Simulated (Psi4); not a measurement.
# FHO (SMILES OF): CIS/aug-cc-pVDZ-DK (density fitting, save jk yes)

Aim: the vertical excitations of FHO. 

Program for the calculation: Psi4 1.11.

## Step 1: The structure to begin with

FHO: 3 atoms, total charge 0, spin state singlet. As SMILES, `OF`. The shape is that of a GFN2-xTB optimisation.

Bond lengths: O1–F2 1.386 Å, O1–H3 0.971 Å. Angles: F2–O1–H3 102.3°.

## Step 2: The vertical excitations at CIS/aug-cc-pVDZ-DK (density fitting, save jk yes)

fho.inp reads:

```
memory 1600 MB

molecule molecule1 {
  0 1
  O
  F 1 r2
  H 1 r3 2 a3

  r2 = 1.385839
  r3 = 0.971072
  a3 = 102.34867
  units angstrom
  symmetry c1
}

set {
  basis aug-cc-pVDZ-DK
  reference rhf
  save_jk true
}

from psi4.driver.procrouting.response.scf_response import tdscf_excitations
energy_value, wavefunction = energy('hf', return_wfn=True)
states = tdscf_excitations(wavefunction, states=3, tda=True)
```

Command:

```
$ psi4 -n 1 fho.inp fho.out
```

fho.out:

```text
Psi4 1.11 release

   => Loading Basis Set <=

    Name: AUG-CC-PVDZ-DK
    Role: ORBITAL
    Keyword: BASIS

         ---------------------------------------------------------
                                   SCF
                              RHF Reference
                        1 Threads,   1525 MiB Core
         ---------------------------------------------------------

  ==> Geometry <==

    Molecular point group: c1
    Full point group: Cs

    Geometry (in Angstrom), charge = 0, multiplicity = 1:

[... 93 lines left out ...]
   @DF-RHF iter   1:  -174.72118180228907   -6.39620e-01   4.63576e-03 DIIS/ADIIS
[... 3 lines left out ...]
   @DF-RHF iter   5:  -174.75009982512358   -6.75499e-05   3.82431e-05 DIIS
[... 3 lines left out ...]
   @DF-RHF iter   9:  -174.75010561470174   -2.47311e-08   4.50641e-07 DIIS
[... 32 lines left out ...]
    Nuclear Repulsion Energy =             34.4205909230168672
[... 17 lines left out ...]
 Dipole X            :          0.1710900           -0.8893174           -0.7182274
[... 52 lines left out ...]
  DavidsonSolver iter  10:   6.10043e-09  4.70408e-05     34      Converged
[... 26 lines left out ...]
Excited State    2 (1 A):   0.30427 au   149.75 nm f = 0.0104
[... 7 lines left out ...]
Excited State    3 (1 A):   0.35061 au   129.95 nm f = 0.0126
  Sums of squares: Xssq =  1.000000e+00
      9a  ->  10a    -0.800280 (64.045%)
      9a  ->  12a    -0.363338 (13.201%)
      9a  ->  14a    -0.322676 (10.412%)
      9a  ->  15a     0.155273 ( 2.411%)
      9a  ->  16a     0.188874 ( 3.567%)
      9a  ->  23a     0.155840 ( 2.429%)

******************************************************************************************
**********                               WARNING                                **********
**********       The names of excited state variables changed between 1.5       **********
**********     and 1.6. For a quick solution, remove the symmetry specifier     **********
**********   from the variable name. For full details, see 'Notes on Psivars'   **********
**********                        in the documentation.                         **********
******************************************************************************************

    Psi4 run time: 0:00:00.76
```

Run time: 1.6 s. Hardware: 1 thread of Intel Xeon 6975P-C (Granite Rapids), shared host; peak memory 0.21 GiB.

The roots found:

| excited state | energy (eV) | strength | label |
| --- | --- | --- | --- |
| 1 | 6.016 | 0.0000 | A 1 |
| 2 | 8.279 | 0.0104 | A 1 |
| 3 | 9.541 | 0.0126 | A 1 |

## Step 3: Outcome

Level: CIS/aug-cc-pVDZ-DK (density fitting, save jk yes).

| quantity | value |
| --- | --- |
| ground-state or mean-field energy | -174.75011 Eh |
| dipole moment (Hartree–Fock density) | 2.14 D |
| HOMO energy (Hartree–Fock orbitals) | -14.61 eV |
| LUMO energy (Hartree–Fock orbitals) | 0.94 eV |
| HOMO–LUMO gap (Hartree–Fock orbitals) | 15.55 eV |
| lowest excitation energy | 6.02 eV |

**Reading.** The brightest of the 3 transitions from the ground state lies at 9.54 eV (130 nm, f = 0.013); the lowest, at 6.02 eV, has f = 0.000. The basis was made for a relativistic Hamiltonian, but the run is non-relativistic.
